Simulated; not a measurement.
# Molecular dynamics of BH3O

Input:

```yaml
crystal:
  periodic: [false, false, false]
  atoms:
    - { symbol: B, position_ang: [0.0481, 0.2286, -0.3133] }
    - { symbol: H, position_ang: [0.1857, 0.0487, 1.187] }
    - { symbol: O, position_ang: [-0.4428, -0.8868, -0.6624] }
    - { symbol: H, position_ang: [-0.174, -0.6323, 0.5709] }
    - { symbol: H, position_ang: [0.383, 1.2418, -0.7822] }
magnetization:
  spin_polarized: true
basis:
  gaussian: { orbitals: def2-SVPD }
hamiltonian:
  xc: revpbe
md:
  timestep: 0.5
  n_steps: 150
  ensemble: nve
  temperature: 300.0
  initial_velocities: maxwell_boltzmann
  seed: 743353
```

Launched with:

```bash
$ dft run input.yaml --threads 1 --pin off --max-ram 2048MiB --backend cpu --events-out ev --progress --plain --runs-dir out
```

It starts from a rough guess of a transition structure, not a stationary point.

Output, in part (one step line in 2, the closing report, with atoms numbered from 0):

```
md step     0: t =     0.00 fs  T =   300.0 K  F+E_penalty+E_count = -2767.74169091 eV  E_kin = 0.116334 eV  conserved = -2767.62535691 eV  (27 SCF iters)
md step     2: t =     1.00 fs  T =   238.1 K  F+E_penalty+E_count = -2767.71723731 eV  E_kin = 0.092326 eV  conserved = -2767.62491118 eV  (31 SCF iters)
md step     4: t =     2.00 fs  T =   292.3 K  F+E_penalty+E_count = -2767.73834885 eV  E_kin = 0.113363 eV  conserved = -2767.62498589 eV  (31 SCF iters)
md step     6: t =     3.00 fs  T =   445.0 K  F+E_penalty+E_count = -2767.79836162 eV  E_kin = 0.172577 eV  conserved = -2767.62578487 eV  (31 SCF iters)
md step     8: t =     4.00 fs  T =   575.5 K  F+E_penalty+E_count = -2767.84960156 eV  E_kin = 0.223158 eV  conserved = -2767.62644307 eV  (31 SCF iters)
md step    10: t =     5.00 fs  T =   578.7 K  F+E_penalty+E_count = -2767.85068673 eV  E_kin = 0.224393 eV  conserved = -2767.62629384 eV  (31 SCF iters)
md step    12: t =     6.00 fs  T =   464.7 K  F+E_penalty+E_count = -2767.80582312 eV  E_kin = 0.180207 eV  conserved = -2767.62561594 eV  (31 SCF iters)
md step    14: t =     7.00 fs  T =   330.0 K  F+E_penalty+E_count = -2767.75289814 eV  E_kin = 0.127962 eV  conserved = -2767.62493615 eV  (32 SCF iters)
md step    16: t =     8.00 fs  T =   279.4 K  F+E_penalty+E_count = -2767.73290312 eV  E_kin = 0.108358 eV  conserved = -2767.62454480 eV  (31 SCF iters)
md step    18: t =     9.00 fs  T =   376.2 K  F+E_penalty+E_count = -2767.77042069 eV  E_kin = 0.145874 eV  conserved = -2767.62454626 eV  (30 SCF iters)
md step    20: t =    10.00 fs  T =   620.9 K  F+E_penalty+E_count = -2767.86578152 eV  E_kin = 0.240765 eV  conserved = -2767.62501656 eV  (30 SCF iters)
md step    22: t =    11.00 fs  T =   943.0 K  F+E_penalty+E_count = -2767.99161244 eV  E_kin = 0.365668 eV  conserved = -2767.62594452 eV  (30 SCF iters)
md step    24: t =    12.00 fs  T =  1219.9 K  F+E_penalty+E_count = -2768.09965166 eV  E_kin = 0.473041 eV  conserved = -2767.62661070 eV  (30 SCF iters)
md step    26: t =    13.00 fs  T =  1399.6 K  F+E_penalty+E_count = -2768.16838421 eV  E_kin = 0.542731 eV  conserved = -2767.62565285 eV  (30 SCF iters)
md step    28: t =    14.00 fs  T =  1634.9 K  F+E_penalty+E_count = -2768.25890444 eV  E_kin = 0.633980 eV  conserved = -2767.62492412 eV  (30 SCF iters)
md step    30: t =    15.00 fs  T =  2014.1 K  F+E_penalty+E_count = -2768.40734597 eV  E_kin = 0.781036 eV  conserved = -2767.62630986 eV  (30 SCF iters)
md step    32: t =    16.00 fs  T =  2360.6 K  F+E_penalty+E_count = -2768.54220398 eV  E_kin = 0.915394 eV  conserved = -2767.62681041 eV  (31 SCF iters)
md step    34: t =    17.00 fs  T =  2585.0 K  F+E_penalty+E_count = -2768.62854781 eV  E_kin = 1.002402 eV  conserved = -2767.62614573 eV  (28 SCF iters)
md step    36: t =    18.00 fs  T =  2779.3 K  F+E_penalty+E_count = -2768.70320411 eV  E_kin = 1.077747 eV  conserved = -2767.62545734 eV  (27 SCF iters)
md step    38: t =    19.00 fs  T =  3045.8 K  F+E_penalty+E_count = -2768.80687850 eV  E_kin = 1.181119 eV  conserved = -2767.62575961 eV  (27 SCF iters)
md step    40: t =    20.00 fs  T =  3341.6 K  F+E_penalty+E_count = -2768.92271155 eV  E_kin = 1.295797 eV  conserved = -2767.62691434 eV  (26 SCF iters)
md step    42: t =    21.00 fs  T =  3556.6 K  F+E_penalty+E_count = -2769.00472719 eV  E_kin = 1.379169 eV  conserved = -2767.62555795 eV  (26 SCF iters)
md step    44: t =    22.00 fs  T =  3889.4 K  F+E_penalty+E_count = -2769.13291556 eV  E_kin = 1.508238 eV  conserved = -2767.62467785 eV  (27 SCF iters)
md step    46: t =    23.00 fs  T =  4394.4 K  F+E_penalty+E_count = -2769.33238940 eV  E_kin = 1.704067 eV  conserved = -2767.62832199 eV  (28 SCF iters)
md step    48: t =    24.00 fs  T =  4616.5 K  F+E_penalty+E_count = -2769.41830733 eV  E_kin = 1.790203 eV  conserved = -2767.62810389 eV  (27 SCF iters)
md step    50: t =    25.00 fs  T =  4523.7 K  F+E_penalty+E_count = -2769.37984145 eV  E_kin = 1.754192 eV  conserved = -2767.62564957 eV  (27 SCF iters)
md step    52: t =    26.00 fs  T =  4453.6 K  F+E_penalty+E_count = -2769.35142766 eV  E_kin = 1.727000 eV  conserved = -2767.62442757 eV  (27 SCF iters)
md step    54: t =    27.00 fs  T =  4582.8 K  F+E_penalty+E_count = -2769.40282507 eV  E_kin = 1.777103 eV  conserved = -2767.62572162 eV  (27 SCF iters)
md step    56: t =    28.00 fs  T =  4729.1 K  F+E_penalty+E_count = -2769.46138902 eV  E_kin = 1.833831 eV  conserved = -2767.62755787 eV  (27 SCF iters)
md step    58: t =    29.00 fs  T =  4690.5 K  F+E_penalty+E_count = -2769.44433268 eV  E_kin = 1.818879 eV  conserved = -2767.62545378 eV  (27 SCF iters)
md step    60: t =    30.00 fs  T =  4721.2 K  F+E_penalty+E_count = -2769.45592280 eV  E_kin = 1.830786 eV  conserved = -2767.62513720 eV  (29 SCF iters)
md step    62: t =    31.00 fs  T =  4851.3 K  F+E_penalty+E_count = -2769.50872831 eV  E_kin = 1.881245 eV  conserved = -2767.62748380 eV  (29 SCF iters)
md step    64: t =    32.00 fs  T =  4796.2 K  F+E_penalty+E_count = -2769.48597809 eV  E_kin = 1.859860 eV  conserved = -2767.62611828 eV  (27 SCF iters)
md step    66: t =    33.00 fs  T =  4692.6 K  F+E_penalty+E_count = -2769.44424618 eV  E_kin = 1.819693 eV  conserved = -2767.62455283 eV  (30 SCF iters)
md step    68: t =    34.00 fs  T =  4762.8 K  F+E_penalty+E_count = -2769.47186296 eV  E_kin = 1.846905 eV  conserved = -2767.62495753 eV  (30 SCF iters)
md step    70: t =    35.00 fs  T =  4943.2 K  F+E_penalty+E_count = -2769.54400700 eV  E_kin = 1.916863 eV  conserved = -2767.62714374 eV  (29 SCF iters)
md step    72: t =    36.00 fs  T =  4930.3 K  F+E_penalty+E_count = -2769.53994491 eV  E_kin = 1.911890 eV  conserved = -2767.62805501 eV  (27 SCF iters)
md step    74: t =    37.00 fs  T =  4667.1 K  F+E_penalty+E_count = -2769.43443540 eV  E_kin = 1.809817 eV  conserved = -2767.62461815 eV  (29 SCF iters)
md step    76: t =    38.00 fs  T =  4587.8 K  F+E_penalty+E_count = -2769.40379992 eV  E_kin = 1.779075 eV  conserved = -2767.62472506 eV  (27 SCF iters)
md step    78: t =    39.00 fs  T =  4720.2 K  F+E_penalty+E_count = -2769.45698170 eV  E_kin = 1.830417 eV  conserved = -2767.62656487 eV  (30 SCF iters)
md step    80: t =    40.00 fs  T =  4807.6 K  F+E_penalty+E_count = -2769.49043750 eV  E_kin = 1.864279 eV  conserved = -2767.62615866 eV  (28 SCF iters)
md step    82: t =    41.00 fs  T =  4858.9 K  F+E_penalty+E_count = -2769.50981789 eV  E_kin = 1.884182 eV  conserved = -2767.62563607 eV  (29 SCF iters)
md step    84: t =    42.00 fs  T =  4936.9 K  F+E_penalty+E_count = -2769.54038191 eV  E_kin = 1.914432 eV  conserved = -2767.62594956 eV  (28 SCF iters)
md step    86: t =    43.00 fs  T =  4977.9 K  F+E_penalty+E_count = -2769.55752835 eV  E_kin = 1.930341 eV  conserved = -2767.62718716 eV  (29 SCF iters)
md step    88: t =    44.00 fs  T =  4830.5 K  F+E_penalty+E_count = -2769.49962831 eV  E_kin = 1.873160 eV  conserved = -2767.62646854 eV  (29 SCF iters)
md step    90: t =    45.00 fs  T =  4649.9 K  F+E_penalty+E_count = -2769.42674387 eV  E_kin = 1.803145 eV  conserved = -2767.62359873 eV  (29 SCF iters)
md step    92: t =    46.00 fs  T =  4763.4 K  F+E_penalty+E_count = -2769.47326179 eV  E_kin = 1.847170 eV  conserved = -2767.62609175 eV  (27 SCF iters)
md step    94: t =    47.00 fs  T =  4890.5 K  F+E_penalty+E_count = -2769.52378370 eV  E_kin = 1.896437 eV  conserved = -2767.62734671 eV  (26 SCF iters)
md step    96: t =    48.00 fs  T =  4818.5 K  F+E_penalty+E_count = -2769.49436241 eV  E_kin = 1.868519 eV  conserved = -2767.62584322 eV  (28 SCF iters)
md step    98: t =    49.00 fs  T =  4730.4 K  F+E_penalty+E_count = -2769.45923990 eV  E_kin = 1.834357 eV  conserved = -2767.62488271 eV  (28 SCF iters)
md step   100: t =    50.00 fs  T =  4776.8 K  F+E_penalty+E_count = -2769.47765564 eV  E_kin = 1.852352 eV  conserved = -2767.62530354 eV  (28 SCF iters)
md step   102: t =    51.00 fs  T =  4892.7 K  F+E_penalty+E_count = -2769.52412313 eV  E_kin = 1.897279 eV  conserved = -2767.62684405 eV  (27 SCF iters)
md step   104: t =    52.00 fs  T =  4894.6 K  F+E_penalty+E_count = -2769.52424762 eV  E_kin = 1.898013 eV  conserved = -2767.62623493 eV  (27 SCF iters)
md step   106: t =    53.00 fs  T =  4886.3 K  F+E_penalty+E_count = -2769.51988038 eV  E_kin = 1.894826 eV  conserved = -2767.62505456 eV  (28 SCF iters)
md step   108: t =    54.00 fs  T =  4968.9 K  F+E_penalty+E_count = -2769.55466836 eV  E_kin = 1.926823 eV  conserved = -2767.62784568 eV  (27 SCF iters)
md step   110: t =    55.00 fs  T =  4826.8 K  F+E_penalty+E_count = -2769.49865903 eV  E_kin = 1.871727 eV  conserved = -2767.62693203 eV  (27 SCF iters)
md step   112: t =    56.00 fs  T =  4542.3 K  F+E_penalty+E_count = -2769.38576526 eV  E_kin = 1.761430 eV  conserved = -2767.62433493 eV  (29 SCF iters)
md step   114: t =    57.00 fs  T =  4475.5 K  F+E_penalty+E_count = -2769.35931405 eV  E_kin = 1.735491 eV  conserved = -2767.62382346 eV  (23 SCF iters)
md step   116: t =    58.00 fs  T =  4703.5 K  F+E_penalty+E_count = -2769.44980323 eV  E_kin = 1.823923 eV  conserved = -2767.62588045 eV  (28 SCF iters)
md step   118: t =    59.00 fs  T =  4924.7 K  F+E_penalty+E_count = -2769.53789156 eV  E_kin = 1.909684 eV  conserved = -2767.62820792 eV  (26 SCF iters)
md step   120: t =    60.00 fs  T =  4857.4 K  F+E_penalty+E_count = -2769.50983450 eV  E_kin = 1.883621 eV  conserved = -2767.62621359 eV  (27 SCF iters)
md step   122: t =    61.00 fs  T =  4762.7 K  F+E_penalty+E_count = -2769.47174040 eV  E_kin = 1.846873 eV  conserved = -2767.62486768 eV  (27 SCF iters)
md step   124: t =    62.00 fs  T =  4810.6 K  F+E_penalty+E_count = -2769.49232167 eV  E_kin = 1.865450 eV  conserved = -2767.62687149 eV  (26 SCF iters)
md step   126: t =    63.00 fs  T =  4773.5 K  F+E_penalty+E_count = -2769.47718695 eV  E_kin = 1.851070 eV  conserved = -2767.62611701 eV  (27 SCF iters)
md step   128: t =    64.00 fs  T =  4701.7 K  F+E_penalty+E_count = -2769.44833859 eV  E_kin = 1.823215 eV  conserved = -2767.62512346 eV  (28 SCF iters)
md step   130: t =    65.00 fs  T =  4730.6 K  F+E_penalty+E_count = -2769.45974510 eV  E_kin = 1.834430 eV  conserved = -2767.62531474 eV  (28 SCF iters)
md step   132: t =    66.00 fs  T =  4822.9 K  F+E_penalty+E_count = -2769.49688233 eV  E_kin = 1.870237 eV  conserved = -2767.62664543 eV  (27 SCF iters)
md step   134: t =    67.00 fs  T =  4790.7 K  F+E_penalty+E_count = -2769.48481939 eV  E_kin = 1.857751 eV  conserved = -2767.62706808 eV  (27 SCF iters)
md step   136: t =    68.00 fs  T =  4638.2 K  F+E_penalty+E_count = -2769.42262172 eV  E_kin = 1.798592 eV  conserved = -2767.62402929 eV  (28 SCF iters)
md step   138: t =    69.00 fs  T =  4737.6 K  F+E_penalty+E_count = -2769.46210897 eV  E_kin = 1.837137 eV  conserved = -2767.62497210 eV  (28 SCF iters)
md step   140: t =    70.00 fs  T =  4982.7 K  F+E_penalty+E_count = -2769.55971726 eV  E_kin = 1.932203 eV  conserved = -2767.62751435 eV  (27 SCF iters)
md step   142: t =    71.00 fs  T =  5023.4 K  F+E_penalty+E_count = -2769.57458895 eV  E_kin = 1.947963 eV  conserved = -2767.62662595 eV  (29 SCF iters)
md step   144: t =    72.00 fs  T =  4929.1 K  F+E_penalty+E_count = -2769.53707669 eV  E_kin = 1.911407 eV  conserved = -2767.62567013 eV  (27 SCF iters)
md step   146: t =    73.00 fs  T =  4849.9 K  F+E_penalty+E_count = -2769.50631976 eV  E_kin = 1.880700 eV  conserved = -2767.62561956 eV  (28 SCF iters)
md step   148: t =    74.00 fs  T =  4804.1 K  F+E_penalty+E_count = -2769.48924230 eV  E_kin = 1.862950 eV  conserved = -2767.62629254 eV  (27 SCF iters)
md step   150: t =    75.00 fs  T =  4716.1 K  F+E_penalty+E_count = -2769.45487865 eV  E_kin = 1.828808 eV  conserved = -2767.62607075 eV  (27 SCF iters)
Total energy: -2769.45493791 eV, -101.7755917643 hartree
Atom 0 at    -0.110727     0.106465    -0.976987 Å, force    -0.025858    -0.264811     0.092531 eV/Å
Atom 1 at     1.770248     1.474418     7.602740 Å, force     0.500386     0.506977    -1.001607 eV/Å
Atom 2 at    -0.536642    -0.997874    -1.101460 Å, force    -0.945149    -2.123719    -0.441553 eV/Å
Atom 3 at     1.472116     1.172270     8.199900 Å, force    -0.500355    -0.506955     1.001647 eV/Å
Atom 4 at     0.345093     1.084291    -0.740658 Å, force     0.970976     2.388508     0.348981 eV/Å
Dipole moment:     0.188742     0.493213     0.053872 e Å
```

The run went to its last step. The conserved energy stayed within 0.69 meV per atom of its start (net change -0.14 meV per atom), so the integration is sound. The system heated up, since it started high on the potential surface and ran downhill. A run of 0.075 ps of so small a system gives no equilibrium averages. The orbitals stay closed-shell, which can raise the energy where a bond breaks towards radicals; this wasn't checked here.

The step under study would form H2–H4 and break B1–H2, O3–H4. These pairs go: H2–H4 0.99 → 0.73 Å, B1–H2 1.52 → 8.89 Å, O3–H4 1.29 → 9.76 Å. In the last frame they stand as after the step (other bonds may differ from the relaxed reactants and products). Also parted: B1–H4 1.25 → 9.37 Å. It ends as BHO + H2. Pairs count as bonded within 1.25 times the sum of covalent radii (0.12 Å more for H–H).

Last frame:

```xyz
5
Properties=species:S:1:pos:R:3
B -0.111 0.106 -0.977
H 1.770 1.474 7.603
O -0.537 -0.998 -1.101
H 1.472 1.172 8.200
H 0.345 1.084 -0.741
```

Run time: 2.9 min on 1 CPU thread of a shared host.
